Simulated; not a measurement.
Molecular dynamics of C2H4OS

input.yaml

```yaml
crystal:
  periodic: [false, false, false]
  atoms:
    - { symbol: C, position_ang: [0.141295, 1.019746, -0.012548] }
    - { symbol: C, position_ang: [-0.055554, -0.464244, 0.026027] }
    - { symbol: O, position_ang: [0.697634, -1.228054, 0.732848] }
    - { symbol: S, position_ang: [-1.21368, -1.402011, -0.834328] }
    - { symbol: H, position_ang: [0.62398, 1.358409, 0.921192] }
    - { symbol: H, position_ang: [-0.808815, 1.554247, -0.182613] }
    - { symbol: H, position_ang: [0.819915, 1.258737, -0.856951] }
    - { symbol: H, position_ang: [-0.112675, -2.153829, 0.150574] }
basis:
  gaussian: { orbitals: def2-SVPD }
hamiltonian:
  xc: revpbe
  dispersion: d4
md:
  timestep: 0.5
  n_steps: 200
  ensemble: nve
  temperature: 300.0
  initial_velocities: maxwell_boltzmann
  seed: 11190
```

Launched with:

```bash
$ dft run input.yaml --threads 2 --pin off --max-ram 3072MiB --backend cpu --events-out ev --progress --plain --runs-dir out
```

It starts at the highest image of a converged band. Of that band: The profile has 2 maxima (images 3, 6) with wells between them (image 4): this band takes more than one step, which may be the mechanism or a detour left from its start path. A structure lower than the last end lies on the path between it and the top, so the climb from that side starts below the end, which may itself be a saddle point or a shallow side well. A vibrational analysis at the climbing image gives one clearly imaginary mode, 1517i cm⁻¹: a first-order saddle point.

Output, in part (step lines, the closing report, with atoms numbered from 0):

```
md step     0: t =     0.00 fs  T =   300.0 K  F+E_penalty+E_count = -15012.00867525 eV  E_kin = 0.232668 eV  conserved = -15011.77600725 eV  (30 SCF iters)
[... lines left out ...]
Total energy: -15012.54402085 eV, -551.7008168984 hartree
Atom 0 at     0.163092     0.961852    -0.013162 Å, force    -0.024515    -0.039504    -0.123543 eV/Å
Atom 1 at    -0.101781    -0.473217     0.003213 Å, force    -0.116479    -3.735586    -0.940269 eV/Å
Atom 2 at     0.824591    -1.218129     0.803214 Å, force    -0.771096     4.216992    -0.922725 eV/Å
Atom 3 at    -1.289482    -1.372837    -0.881399 Å, force     1.436498     1.360983     1.241968 eV/Å
Atom 4 at     0.295526     1.098595     1.059188 Å, force     0.291080     1.161989     0.560000 eV/Å
Atom 5 at    -0.684596     1.508718    -0.446756 Å, force    -0.048588     0.132816     0.134339 eV/Å
Atom 6 at     1.090411     1.198891    -0.580990 Å, force    -0.029370    -0.056239     0.278866 eV/Å
Atom 7 at     0.508037    -2.077285     0.660188 Å, force    -0.737530    -3.041453    -0.228637 eV/Å
Dipole moment:     0.258338     0.296511     0.156413 e Å
```

The steps, from the saved trajectory:

```csv
time (fs),T (K),potential energy less start (eV),conserved less start (meV/atom)
0,300,0.000,0.00
3,231,0.054,0.04
6,191,0.085,0.07
9,414,-0.087,0.12
12,1050,-0.583,-0.25
15,1209,-0.707,-0.19
18,770,-0.364,0.10
21,775,-0.371,-0.33
24,646,-0.268,0.10
27,899,-0.464,0.02
30,1158,-0.667,-0.23
33,886,-0.453,0.23
36,665,-0.283,-0.06
39,435,-0.105,0.04
42,447,-0.113,0.12
45,709,-0.320,-0.28
48,702,-0.311,0.06
51,802,-0.391,-0.23
54,776,-0.372,-0.42
57,535,-0.181,0.18
60,1015,-0.557,-0.32
63,1336,-0.807,-0.43
66,1115,-0.632,0.04
69,1012,-0.555,-0.32
72,509,-0.161,0.18
75,679,-0.294,-0.04
78,793,-0.382,-0.03
81,717,-0.324,-0.12
84,545,-0.193,-0.32
87,272,0.023,0.19
90,728,-0.335,-0.40
93,1095,-0.621,-0.48
96,1043,-0.576,0.08
99,1166,-0.675,-0.43
```

All steps were run. The conserved energy stayed within 0.52 meV per atom of its start (net change -0.14 meV per atom), so the integration is sound. The kinetic energy rose, since the run started high on the potential surface and went downhill. A run of 0.1 ps of so small a system gives no equilibrium averages. The orbitals stay closed-shell, which can raise the energy where a bond breaks towards radicals; this wasn't checked here.

Between its relaxed ends the band would form S4–H8 and break O3–H8. These pairs go: S4–H8 1.66 → 2.47 Å, O3–H8 1.36 → 0.93 Å. In the last frame they stand as before the step (other bonds may differ from the relaxed reactants and products). It ends as one piece, C2H4OS. Pairs count as bonded within 1.25 times the sum of covalent radii (0.12 Å more for H–H).

Last frame:

```xyz
8
Properties=species:S:1:pos:R:3
C 0.163 0.962 -0.013
C -0.102 -0.473 0.003
O 0.825 -1.218 0.803
S -1.290 -1.373 -0.881
H 0.295 1.099 1.059
H -0.685 1.509 -0.447
H 1.090 1.199 -0.581
H 0.508 -2.077 0.660
```

The run took 4.3 min on 2 threads of Intel(R) Xeon(R) Platinum 8375C CPU @ 2.90GHz (Ice Lake), on a shared host, peak memory 0.17 GiB.
